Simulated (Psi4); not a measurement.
**B2PLYP/def2-SVPD (density fitting for correlation) run of P4 (SMILES P12P3P1P23)**

What is the vertical ionisation energy of P4 at B2PLYP/def2-SVPD (density fitting for correlation)? 

The calculation is run with Psi4 1.11.

2 further runs of the same task are left out: 1 that didn't finish, 1 set aside as unsound or not needed.

## 1. The structure to begin with

P4 has 4 atoms, charge 0, and is taken as a singlet. As SMILES, `P12P3P1P23`. The shape is that of a PBE0-D4/def2-TZVP optimisation.

Bond lengths: P1–P2 2.184 Å, P1–P3 2.184 Å, P2–P3 2.184 Å, P1–P4 2.184 Å, P2–P4 2.184 Å, P3–P4 2.184 Å. Some angles: P1–P2–P3 60.0°, P1–P2–P4 60.0°, P3–P2–P4 60.0°, P2–P1–P3 60.0°, P2–P1–P4 60.0°, P3–P1–P4 60.0°, P1–P3–P2 60.0°, P1–P3–P4 60.0°, P2–P3–P4 60.0°, P1–P4–P2 60.0°.

## 2. The energy at B2PLYP/def2-SVPD (density fitting for correlation)

Input file job.py:

```python
import psi4

psi4.set_memory(1600000000)
psi4.set_num_threads(1)
psi4.set_output_file('p4.out', False)

mol = psi4.geometry("""
0 1
P
P 1 2.183836
P 1 2.183749 2 60.00032
P 3 2.183747 1 60.00076 2 -70.53034
symmetry c1
""")

psi4.set_options({
    'basis': 'def2-SVPD',
    'puream': True,
    'e_convergence': 1e-09,
    'd_convergence': 1e-08,
    'scf_type': 'pk',
    'dft_radial_points': 99,
    'dft_spherical_points': 590,
    'num_frozen_docc': 20,
})

e = psi4.energy("b2plyp", molecule=mol)
print('E =', round(e, 9))
```

The run is started by

```bash
$ python job.py
```

p4.out:

```text
[...]
  Running in c1 symmetry.
[...]
  Nuclear repulsion =  327.132413600121652
[...]
  Multiplicity = 1
[...]
  Nalpha       = 30
  Nbeta        = 30
[...]
    Number of basis functions: 96
[...]
   @RKS iter   1: -1364.33712009864939    1.13438e-01   1.71755e-03 ADIIS/DIIS
[...]
   @RKS iter   9: -1364.35265345493053    0.00000e+00   9.27745e-10 DIIS
[...]
    Orbital Energies [Eh]
    ---------------------
    Doubly Occupied:
       1A    -78.282693     2A    -78.282663     3A    -78.282660
       4A    -78.282658     5A     -6.968276     6A     -6.968062
       7A     -6.968060     8A     -6.968059     9A     -5.022258
      10A     -5.021679    11A     -5.021677    12A     -5.021676
      13A     -5.020411    14A     -5.020411    15A     -5.020366
      16A     -5.020366    17A     -5.020365    18A     -5.020217
      19A     -5.020217    20A     -5.020216    21A     -0.926499
      22A     -0.618115    23A     -0.618104    24A     -0.618100
      25A     -0.399568    26A     -0.338341    27A     -0.338331
      28A     -0.338326    29A     -0.307500    30A     -0.307497
[...]
  @RKS Final Energy: -1364.35265345493053
   => Energetics <=
    Nuclear Repulsion Energy =            327.1324136001216516
    One-Electron Energy =               -2539.1784323602314544
    Two-Electron Energy =                 892.0480987252077512
    DFT Exchange-Correlation Energy =     -44.3547334200285661
    Empirical Dispersion Energy =           0.0000000000000000
    VV10 Nonlocal Energy =                  0.0000000000000000
    Total Energy =                      -1364.3526534549307598
[...]
 Multipole Moments:
 ------------------------------------------------------------------------------------
     Multipole            Electronic (a.u.)      Nuclear  (a.u.)        Total (a.u.)
 ------------------------------------------------------------------------------------
 L = 1.  Multiply by 2.5417464519 to convert [e a0] to [Debye]
 Dipole X            :         -0.0000012            0.0000000           -0.0000012
 Dipole Y            :          0.0000087            0.0000000            0.0000087
 Dipole Z            :         -0.0000078           -0.0000000           -0.0000078
 Magnitude           :                                                    0.0000117
[...]
```

Standard output:

```text
E = -1364.520574127
```

It took 6.3 s on 1 thread of Intel Xeon 6975P-C (Granite Rapids), shared host; peak memory 0.62 GiB.

## 3. The doublet cation

Input file calc.inp:

```
memory 1600 mb

molecule molecule1 {
  1 2
  P
  P 1 2.183836
  P 1 2.183749 2 60.00032
  P 3 2.183747 1 60.00076 2 -70.53034
  units angstrom
  symmetry c1
}

set {
  basis                def2-SVPD
  reference            uks
  puream               true
  e_convergence        1e-09
  d_convergence        1e-08
  scf_type             pk
  dft_radial_points    99
  dft_spherical_points 590
  num_frozen_docc      20
  maxiter              100
}

e_tot, wfn = energy("b2plyp", return_wfn=True)
print_variables()
```

The run is started by

```bash
$ psi4 -n 1 calc.inp calc.out
```

calc.out:

```text
[...]
  Running in c1 symmetry.
[...]
  Nuclear repulsion =  327.132413600121652
[...]
  Multiplicity = 2
[...]
  Nalpha       = 30
  Nbeta        = 29
[...]
    Number of basis functions: 96
[...]
   @UKS iter   1: -1363.99507345624374    4.55485e-01   1.41749e-03 DIIS/ADIIS
[...]
   @UKS iter  40: -1364.00867195674277   -7.98082e-11   3.04192e-09 DIIS
[...]
   @S^2 Observed:                7.609006984E-01
[...]
    Orbital Energies [Eh]
    ---------------------
    Alpha Occupied:
       1A    -78.522854     2A    -78.522826     3A    -78.522818
       4A    -78.522812     5A     -7.207560     6A     -7.207341
       7A     -7.207334     8A     -7.207329     9A     -5.263249
      10A     -5.263230    11A     -5.263102    12A     -5.263089
      13A     -5.259777    14A     -5.259189    15A     -5.259178
      16A     -5.259165    17A     -5.257739    18A     -5.257660
      19A     -5.257650    20A     -5.257542    21A     -1.170236
      22A     -0.867647    23A     -0.851070    24A     -0.850985
      25A     -0.619166    26A     -0.564982    27A     -0.563687
      28A     -0.563665    29A     -0.555935    30A     -0.531930
    Alpha Virtual:
[...]
  @UKS Final Energy: -1364.00867195674277
   => Energetics <=
    Nuclear Repulsion Energy =            327.1324136001216516
    One-Electron Energy =               -2525.0888522147652111
    Two-Electron Energy =                 878.1664646336380429
    DFT Exchange-Correlation Energy =     -44.2186979757373635
    Empirical Dispersion Energy =           0.0000000000000000
    VV10 Nonlocal Energy =                  0.0000000000000000
    Total Energy =                      -1364.0086719567427735
[...]
 Multipole Moments:
 ------------------------------------------------------------------------------------
     Multipole            Electronic (a.u.)      Nuclear  (a.u.)        Total (a.u.)
 ------------------------------------------------------------------------------------
 L = 1.  Multiply by 2.5417464519 to convert [e a0] to [Debye]
 Dipole X            :         -0.0000147            0.0000000           -0.0000147
 Dipole Y            :         -0.0000356            0.0000000           -0.0000356
 Dipole Z            :          0.0000423           -0.0000000            0.0000423
 Magnitude           :                                                    0.0000572
[...]
```

Run time: 29 s. Hardware: 1 thread of Intel Xeon 6975P-C (Granite Rapids), shared host; peak memory 0.63 GiB.

## 4. Summary of results

At B2PLYP/def2-SVPD (density fitting for correlation), 20 core orbitals frozen:

```
                                                                quantity           value
                                                singlet P4: total energy  -1364.52057 Eh
                           singlet P4: HOMO energy (SCF part's orbitals)        -8.37 eV
                           singlet P4: LUMO energy (SCF part's orbitals)         0.62 eV
                         singlet P4: HOMO–LUMO gap (SCF part's orbitals)         8.99 eV
                                            doublet cation: total energy  -1364.16802 Eh
doublet cation: HOMO energy (SCF part's orbitals) (highest over α and β)       -14.28 eV
 doublet cation: LUMO energy (SCF part's orbitals) (lowest over α and β)       -10.37 eV
                                                    doublet cation: ⟨S²⟩           0.761
                      vertical ionisation energy (to the doublet cation)        9.593 eV
```

What this shows: The vertical ionisation energy comes to 9.59 eV (926 kJ/mol). −ε(HOMO) before ionisation, 8.37 eV, is 1.23 eV below this ionisation energy.
